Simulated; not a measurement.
in.yaml

```yaml
crystal:
  periodic: [false, false, false]
  atoms:
    - {symbol: Ga, position_ang: [-0.021608, 0.025748, 1.541770]}
    - {symbol: C, position_ang: [-0.022441, -0.903501, 0.009681]}
    - {symbol: Ge, position_ang: [0.025523, 0.114640, -1.521365]}
    - {symbol: H, position_ang: [-0.077254, 0.723279, 2.876020]}
basis:
  gaussian: {orbitals: cc-pVDZ, fitting: {mean_field: def2-universal-jkfit}}
magnetization: {spin_polarized: true, initial_magnetization: 0}
correlation: {method: bccd_t, electrons: outside_noble_gas}
scf: {lower_state_search: off}
output: {forces: true}
```

```sh
$ dft run in.yaml --threads 1 --pin off --events-out ev --progress --plain --max-ram 2393MiB
```

The program prints:

```
these checks for a lower state are left out or cut short: starts, cluster_reference, orbital_swaps, neighbouring_geometries, increment
625 factors; integrals over basis functions are off by at most 3.2e-1 eV
mean field evaluation 1: about -109845.3062 eV, gradient 2.6e1 eV
mean field evaluation 2: about -109844.9231 eV, gradient 2.6e1 eV
mean field evaluation 4: about -109849.3841 eV, gradient 6.7e-1 eV
mean field evaluation 8: about -109849.4071 eV, gradient 5.0e-1 eV
mean field -109849.41423862 eV, -4036.8915146622 hartree, gradient 3.0e-6 eV, S^2 0.273440; 1 other end points of the search recorded, 0 dependent functions left out
29 core orbitals not correlated: weight in the atoms' cores, before any rotation towards them, 0.990 or more for the frozen orbitals, at most 0.008 for the correlated occupied ones
reference -109849.41423862 eV, -4036.8915146622 hartree; 6, 6 occupied and 38, 38 virtual orbitals, 625 factors
second order -7.10656911 eV of doubles, -0.00000000 eV of singles
cycle   1  -7.27012214 eV  change   -1.6e-1 eV  update   1.3e-1
cycle   2  -7.70281464 eV  change   -4.3e-1 eV  update   5.7e-2
cycle   3  -7.86065557 eV  change   -1.6e-1 eV  update   4.6e-2
cycle   4  -7.87323824 eV  change   -1.3e-2 eV  update   3.1e-2
cycle   5  -7.87114624 eV  change    2.1e-3 eV  update   1.6e-2
cycle   6  -7.84271082 eV  change    2.8e-2 eV  update   8.3e-3
cycle   7  -7.84562195 eV  change   -2.9e-3 eV  update   3.5e-3
cycle   8  -7.84206322 eV  change    3.6e-3 eV  update   1.5e-3
cycle   9  -7.84245580 eV  change   -3.9e-4 eV  update   7.0e-4
cycle  10  -7.84342068 eV  change   -9.6e-4 eV  update   3.8e-4
cycle  11  -7.84278098 eV  change    6.4e-4 eV  update   2.0e-4
cycle  12  -7.84307312 eV  change   -2.9e-4 eV  update   1.0e-4
cycle  13  -7.84308314 eV  change   -1.0e-5 eV  update   4.4e-5
cycle  14  -7.84309115 eV  change   -8.0e-6 eV  update   2.1e-5
cycle  15  -7.84309645 eV  change   -5.3e-6 eV  update   1.1e-5
cycle  16  -7.84309105 eV  change    5.4e-6 eV  update   5.1e-6
cycle  17  -7.84308868 eV  change    2.4e-6 eV  update   2.6e-6
cycle  18  -7.84309009 eV  change   -1.4e-6 eV  update   1.6e-6
cycle  19  -7.84308932 eV  change    7.7e-7 eV  update   1.0e-6
cycle  20  -7.84308911 eV  change    2.1e-7 eV  update   6.1e-7
cycle  21  -7.84308950 eV  change   -3.9e-7 eV  update   3.0e-7
cycle  22  -7.84308933 eV  change    1.7e-7 eV  update   1.8e-7
perturbative correction -0.56222694 eV, -0.0206614588 hartree
the calculation of the forces begins
Total energy: -109857.81955489 eV, -4037.2004043376 hartree
Atom 0 at    -0.021608     0.025748     1.541770 Å, force    -0.035343     0.040044    -0.228740 eV/Å
Atom 1 at    -0.022441    -0.903501     0.009681 Å, force     0.048395    -0.014408    -1.333678 eV/Å
Atom 2 at     0.025523     0.114640    -1.521365 Å, force    -0.019648    -0.423786     0.784917 eV/Å
Atom 3 at    -0.077254     0.723279     2.876020 Å, force     0.006596     0.398151     0.777501 eV/Å
Dipole moment:     0.009403     0.328285     0.396794 e Å
Checks for a lower state left out: starts, cluster_reference, orbital_swaps, neighbouring_geometries, increment
```

Forces (eV/Å):
```
Ga  -0.035  0.040 -0.229
C    0.048 -0.014 -1.334
Ge  -0.020 -0.424  0.785
H    0.007  0.398  0.778
```

Ran on 1 thread of Arm Neoverse N1, shared host: 24 s wall, 0.27 GiB peak host memory.
